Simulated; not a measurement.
Input (RI-MP2/cc-pVQZ):
A basis named .json is the Basis Set Exchange file of that set.

Input:
```yaml
crystal:
  periodic: [false, false, false]
  atoms:
    - {symbol: C, position_ang: [0.00000000, 0.00000000, 0.00000000]}
    - {symbol: H, position_ang: [-0.91735784, -0.13145752, -0.63016769]}
    - {symbol: H, position_ang: [0.19015165, 1.06908770, -0.27718520]}
    - {symbol: H, position_ang: [-0.34859334, -0.62708691, 0.86091956]}
    - {symbol: H, position_ang: [1.07579953, -0.31054327, 0.04643333]}
basis:
  gaussian:
    orbitals: cc-pVQZ
    fitting: {mean_field: def2-universal-jkfit, correlation: cc-pVQZ-RIFIT.json}
total_charge: 1
magnetization: {spin_polarized: true, initial_magnetization: 1}
correlation: {method: mp2, electrons: outside_noble_gas}
```

Output:

```
Functional definition: HF
integrals: 0.07 GiB planned
147 factors; integrals over basis functions are off by at most 4.3e0 eV
352 factors; integrals over basis functions are off by at most 4.8e-1 eV
mean field: 0.29 GiB planned
mean field evaluation 1: about -1080.7751 eV, gradient 1.9e1 eV
mean field evaluation 2: about -1082.2180 eV, gradient 5.6e0 eV
mean field evaluation 4: about -1082.3774 eV, gradient 3.7e-1 eV
mean field evaluation 8: about -1082.3802 eV, gradient 2.0e-6 eV
mean field -1082.38022277 eV, -39.7767395232 hartree, gradient 2.0e-6 eV, S^2 0.758695; 0 other end points of the search recorded, 0 dependent functions left out
1 core orbitals not correlated
reference -1082.38022277 eV, -39.7767395232 hartree; 4, 3 occupied and 170, 171 virtual orbitals, 352 factors
second order -4.75410763 eV of doubles, -0.00000000 eV of singles
Total energy: -1087.13433040 eV, -39.9514497562 hartree
```
